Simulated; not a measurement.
Problem. LuBrO in space group P4/nmm (No. 129; Lu on 2c, Br on 2c, O on 2b) is relaxed with the unnamed program at the PBE level (PAW). What lattice parameters of the conventional cell result?

Solution. a = 3.781 Å, c = 9.447 Å.

Problem. Give the free coordinates with the occupied sites.

Solution. In one choice of origin and axes:

| atom | site | symmetry | x | y | z |
|---|---|---|---|---|---|
| Lu | 2c | 4mm | 0.0000 | 0.5000 | 0.3821 |
| Br | 2c | 4mm | 0.5000 | 0.0000 | 0.2038 |
| O | 2b | -4m2 | 0.5000 | 0.5000 | 0.5000 |

Problem. Is it a metal or does it have a gap at this level?

Solution. A gap of 4.30 eV, direct.

A phase with this formula and space group has been measured at room temperature (as given in COD 2214421: Acta Crystallographica Section E 63, i156 (2007)). Symmetry was held in the PBE relaxation; whether a distortion lowers the energy is not shown. The volume lies 14 % above the measured one (room temperature; 293 K; as given in COD 2214421: Acta Crystallographica Section E 63, i156 (2007)). A crystal of weakly bound layers computed without a dispersion correction: the cell and the soft elastic constants depend strongly on that. Spin–orbit coupling is left out wherever it is not named.

Potentials: the later of the program's two PAW sets.
